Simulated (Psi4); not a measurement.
# C2H4N+ (SMILES CC#[NH+]) at QCISD/6-311+G(d) (density fitting)

What is the energy change on altering one bond length of C2H4N+ at QCISD/6-311+G* (density fitting)? 

Program for the calculation: Psi4 1.11.

**1. The system as given**

C2H4N+: 7 atoms, total charge +1, spin state singlet. As SMILES, `CC#[NH+]`. Geometry: relaxed at GFN2-xTB.

Bond lengths: C1–C2 1.386 Å, C2–N3 1.148 Å, C1–H4 1.095 Å, C1–H5 1.095 Å, C1–H6 1.095 Å, N3–H7 1.002 Å. Angles: C1–C2–N3 179.8°, C2–C1–H4 110.0°, C2–C1–H5 110.2°, C2–C1–H6 110.2°, C2–N3–H7 179.6°, H4–C1–H5 108.8°, H4–C1–H6 108.8°, H5–C1–H6 108.8°.

**2. A single-point energy at QCISD/6-311+G(d) (density fitting)**

The input, c2h4n.dat:

```
memory 1600 MB

molecule system {
  1 1
  C     -0.685640     0.519420    -0.277750
  C      0.367920    -0.273690     0.149730
  N      1.239250    -0.933880     0.500800
  H     -1.494910    -0.109310    -0.664790
  H     -0.352000     1.194970    -1.072680
  H     -1.070300     1.117170     0.555560
  H      1.995680    -1.514690     0.809120
  units angstrom
}

set basis 6-311+G*
set scf_type df

e_tot = energy("qcisd")
```

Run with:

```bash
$ psi4 c2h4n.dat c2h4n.out -n 1
```

c2h4n.out (excerpt; [...] marks lines left out):

```text
[...]
  Running in c1 symmetry.
[...]
  Nuclear repulsion =   66.184252515091089
[...]
  Multiplicity = 1
[...]
  Nalpha       = 11
  Nbeta        = 11
[...]
    Number of basis functions: 78
[...]
   @DF-RHF iter   1:  -132.19030985842753   -3.74696e-01   4.36905e-03 DIIS/ADIIS
[...]
   @DF-RHF iter  10:  -132.25857632393851   -1.79625e-11   7.40411e-09 DIIS
[...]
    Orbital Energies [Eh]
    ---------------------
    Doubly Occupied:
       1A    -15.896101     2A    -11.624128     3A    -11.488560
       4A     -1.558319     5A     -1.300686     6A     -1.126939
       7A     -0.923994     8A     -0.867200     9A     -0.867139
      10A     -0.759217    11A     -0.759185
[...]
  @DF-RHF Final Energy:  -132.25857632393851
   => Energetics <=
    Nuclear Repulsion Energy =             66.1842525150910888
    One-Electron Energy =                -302.5427210093220083
    Two-Electron Energy =                 104.0998921702924065
    Total Energy =                       -132.2585763239385130
[...]
 Multipole Moments:
 ------------------------------------------------------------------------------------
     Multipole            Electronic (a.u.)      Nuclear  (a.u.)        Total (a.u.)
 ------------------------------------------------------------------------------------
 L = 1.  Multiply by 2.5417464519 to convert [e a0] to [Debye]
 Dipole X            :          2.1907803           -1.9917418            0.1990386
 Dipole Y            :         -1.6466125            1.4888568           -0.1577557
 Dipole Z            :          0.8883096           -0.8056220            0.0826876
 Magnitude           :                                                    0.2670963
[...]
      * MP2 total energy:                   -132.739377127185
[...]
      * MP3 total energy:                   -132.753680350215
[...]
      * QCISD total energy:                 -132.764023711388
[...]
```

Wall time 14 s (1 thread of Intel Xeon Platinum 8488C (Sapphire Rapids), shared host); peak memory 0.47 GiB.

**3. The distorted shape, same level**

The input, input.json:

```json
{
 "schema_name": "qcschema_input",
 "schema_version": 1,
 "molecule": {
  "schema_name": "qcschema_molecule",
  "schema_version": 2,
  "symbols": ["C", "C", "N", "H", "H", "H", "H"],
  "geometry": [0.2336155, 2.1696796, 0.2065225, 2.22455536, 0.67091891, 1.01434262, 3.87113042, -0.57665938, 1.67776877, -2.82497048, -0.20656596, -1.25627103, 0.86410373, 3.44628408, -1.29567749, -0.49328655, 3.29926339, 1.78125018, 5.30057595, -1.67423121, 2.26040913],
  "molecular_charge": 1,
  "molecular_multiplicity": 1
 },
 "driver": "energy",
 "model": {
  "method": "qcisd",
  "basis": "6-311+G*"
 },
 "keywords": {
  "reference": "rhf",
  "scf_type": "df"
 }
}
```

Run with:

```bash
$ psi4 --qcschema input.json -n 1 --memory 1600MB
```

stdout (excerpt; [...] marks lines left out):

```text
[...]
  Running in c1 symmetry.
[...]
  Nuclear repulsion =   63.775801533662225
[...]
  Multiplicity = 1
[...]
  Nalpha       = 11
  Nbeta        = 11
[...]
    Number of basis functions: 78
[...]
   @DF-RHF iter   1:  -131.96777189484092   -5.22382e-01   4.77924e-03 DIIS/ADIIS
[...]
   @DF-RHF iter  12:  -132.07805995793893   -6.16751e-12   6.05744e-09 DIIS
[...]
    Orbital Energies [Eh]
    ---------------------
    Doubly Occupied:
       1A    -15.880325     2A    -11.610139     3A    -11.521801
       4A     -1.543916     5A     -1.269364     6A     -1.110697
       7A     -0.903130     8A     -0.857896     9A     -0.806278
      10A     -0.749084    11A     -0.598142
[...]
  @DF-RHF Final Energy:  -132.07805995793893
   => Energetics <=
    Nuclear Repulsion Energy =             63.7758015336622250
    One-Electron Energy =                -298.0061808505469116
    Two-Electron Energy =                 102.1523193589457748
    Total Energy =                       -132.0780599579389332
[...]
 Multipole Moments:
 ------------------------------------------------------------------------------------
     Multipole            Electronic (a.u.)      Nuclear  (a.u.)        Total (a.u.)
 ------------------------------------------------------------------------------------
 L = 1.  Multiply by 2.5417464519 to convert [e a0] to [Debye]
 Dipole X            :          2.3977956           -2.6776992           -0.2799036
 Dipole Y            :         -1.2952339            0.9559299           -0.3393041
 Dipole Z            :          0.9963723           -1.1336867           -0.1373144
 Magnitude           :                                                    0.4607912
[...]
      * MP2 total energy:                   -132.583016208930
[...]
      * MP3 total energy:                   -132.600790982340
[...]
      * QCISD total energy:                 -132.618013492155
[...]
```

The result, in JSON:

```text
{
 "driver": "energy",
 "model": {
  "method": "qcisd",
  "basis": "6-311+G*"
 },
 "success": true,
 "return_result": -132.6180134921546,
 "properties": {
  "calcinfo_nbasis": 78,
  "calcinfo_nmo": 78,
  "calcinfo_nalpha": 11,
  "calcinfo_nbeta": 11,
  "calcinfo_natom": 7,
  "nuclear_repulsion_energy": 63.77580153366222,
  "return_energy": -132.6180134921546,
  "scf_one_electron_energy": -298.0061808505469,
  "scf_two_electron_energy": 102.15231935894577,
  "scf_dipole_moment": [-0.2799035868208999, -0.3393040630196076, -0.13731435109367596],
  "scf_total_energy": -132.07805995793893,
  "scf_iterations": 12,
  "mp2_same_spin_correlation_energy": -0.11547759530344728,
  "mp2_opposite_spin_correlation_energy": -0.38947865568804424,
  "mp2_singles_energy": 0.0,
  "mp2_doubles_energy": -0.5049562509914916,
  "mp2_correlation_energy": -0.5049562509914916,
  "mp2_total_energy": -132.58301620893042
 }
}
```

Run time: 15 s. Hardware: 1 thread of Intel Xeon Platinum 8488C (Sapphire Rapids), shared host; peak memory 0.47 GiB.

**4. Results**

Level: QCISD/6-311+G* (density fitting).

```
                                                         quantity          value
                                        first shape: total energy  -132.76402 Eh
                 first shape: HOMO energy (Hartree–Fock orbitals)      -20.66 eV
                 first shape: LUMO energy (Hartree–Fock orbitals)       -2.80 eV
               first shape: HOMO–LUMO gap (Hartree–Fock orbitals)       17.86 eV
                                  first shape: correlation energy     -505.4 mEh
                                       first shape: T1 diagnostic          0.012
                                    distorted shape: total energy  -132.61801 Eh
             distorted shape: HOMO energy (Hartree–Fock orbitals)      -16.28 eV
             distorted shape: LUMO energy (Hartree–Fock orbitals)       -6.19 eV
           distorted shape: HOMO–LUMO gap (Hartree–Fock orbitals)       10.09 eV
                              distorted shape: correlation energy     -540.0 mEh
                                   distorted shape: T1 diagnostic          0.018
energy change with the C1–H4 bond stretched from 1.095 to 2.191 Å       3.973 eV
```

**Reading.** One bond (distorted shape) is far stretched, which a spin-restricted single reference describes badly; a broken-symmetry solution may lie lower. With the C1–H4 bond stretched from 1.095 to 2.191 Å the energy rises by 3.97 eV (92 kcal/mol). The first shape isn't relaxed at this level, so the change isn't measured from a minimum. A restricted reference can't describe the breaking bond well at this length.
